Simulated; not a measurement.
**[H···H···Si], triplet along the distance H1-H2**

Starting geometry:

```yaml
atoms:
  - { symbol: H, position_ang: [0.0000, 0.0000, -1.0840] }
  - { symbol: H, position_ang: [0.0000, 0.0000, -0.3390] }
  - { symbol: Si, position_ang: [0.0000, 0.0000, 1.4230] }
```

From there atom H2 is moved from one fragment to the other while all else, the fragments' distance too, stays fixed; atoms are numbered as listed. Energies are in kcal/mol, counted from the starting geometry at the same level.

Basis cc-pVDZ. Only valence electrons are correlated (noble-gas cores frozen). R marks a restricted (for open shells ROHF) determinant, U an unrestricted one.

Unrestricted rows (U) aren't spin-pure: their determinants' ⟨S²⟩ exceeds S(S+1) by up to 0.27, so they mix in states of higher spin. Coupled cluster chose its determinant by a search with trial CCSD, here up to 0.26 eV above the lowest Hartree–Fock solution of its kind. For open shells CISD is restricted-active-space CI with the open shells as a complete middle space. A value is left out where its run failed or describes another state than the reference as far as symmetry and spin tell, or, spin-broken singlets apart, can't be checked.

Full CI is exact within this basis and frozen core; it isn't the basis-set limit. The frozen core follows each run's orbitals, which can shift R against U totals by a few meV.

```tsv
distance H1-H2 (Å)	full CI	unpaired electrons (full CI)	error CISD	error RCCSD	error UCCSD	error UCCSD(T)	error RCCSDT	error RCCSDT(Q)
0.693	1.0	2.04	-0.2	-0.1	-0.1	0.0	0.0	0.0
0.745	0.0	2.05	0.0	0.0	0.0	0.0	0.0	0.0
0.791	1.3	2.05	0.2	0.1	0.1	0.0	0.0	0.0
0.837	4.1	2.06	0.4	0.2	0.2	0.1	0.0	0.0
0.883	8.2	2.07	0.6	0.4	0.4	0.1	0.0	0.0
0.929	13.2	2.08	0.9	0.6	0.5	0.1	0.0	0.0
0.975	19.0	2.09	1.2	0.8	0.8	0.2	0.0	0.0
1.021	25.6	2.12	1.6	1.1	1.4	0.3	0.0	0.0
1.067	32.7	2.15	–	1.4	–	–	0.1	0.0
```

Unpaired electrons are Σ n²(2−n)² over natural occupations. Errors are those of relative energies. In total energy the starting point itself misses full CI by: CISD 3.7, RCCSD 1.6, UCCSD 1.5, UCCSD(T) 0.4, RCCSDT 0.0, RCCSDT(Q) 0.0 kcal/mol.

Spread of the error over the points with a reference, to 1.067 Å (largest less smallest): RCCSDT(Q) 0.0, RCCSDT 0.1, UCCSD(T) 0.4 (8 of 9 points), RCCSD 1.5, UCCSD 1.5 (8 of 9 points), CISD 1.8 (8 of 9 points) kcal/mol.

Cost: 198 timed runs behind this (inputs of 3 atoms) took 0.16 to 7 s of wall time each (median 0.9 s), on one thread of Arm Neoverse V2. For example: CCSD(T)/cc-pVDZ (18 runs), 0.45 to 1.6 s each; CCSDT(Q)/cc-pVDZ (18 runs), 2.1 to 3.8 s each. Launch command: `dft run in.yaml --threads 1 --pin off --events-out ev --progress --plain --max-ram 2393MiB`. The times give a sense of scale, and aren't a controlled comparison. The hosts were shared, so the times are rough. The program was a development build.
